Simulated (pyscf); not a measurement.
Elementary routes open to H₃Si–PH₂ + SiH₂ [singlet] in the gas phase (singlet surface):
A. H₂Si=P–SiH₃ + H₂ (H–P, H–P broken; P–Si, H–H formed)
B. H₃Si–SiH₂–PH₂ (P–Si broken; P–Si, Si–Si formed)

PySCF, gas phase, ωB97X-D3(BJ)/def2-SVP geometries.

Problem. Rank the routes by free-energy barrier at 298 K, lowest first, for ωB97M-D3(BJ)/def2-TZVP energies (ideal gas, 1 atm, RRHO with modes under 100 cm⁻¹ raised to 100, one conformer, R ln 2 for chiral ones without a mode under 150 cm⁻¹).

Solution. B (0.58 eV), A (1.46 eV)

Route B is the fastest of these, ahead of the next by 0.88 eV. The most stable products are those of B (ΔG = -1.83 eV), so kinetics and thermodynamics agree. At 1200 K B is still the fastest. A: On the reactant side the descent ends in an adduct with a P–Si contact, 1.40 eV under the separated species and 2.22 eV under the saddle at ωB97X-D3(BJ)/def2-TZVP. B: On the reactant side the descent ends in a bound adduct, 0.48 eV under the separated species and 0.29 eV under the saddle at ωB97X-D3(BJ)/def2-TZVP. Only these routes are compared; each barrier is that of the saddle found, and lower ones may exist.
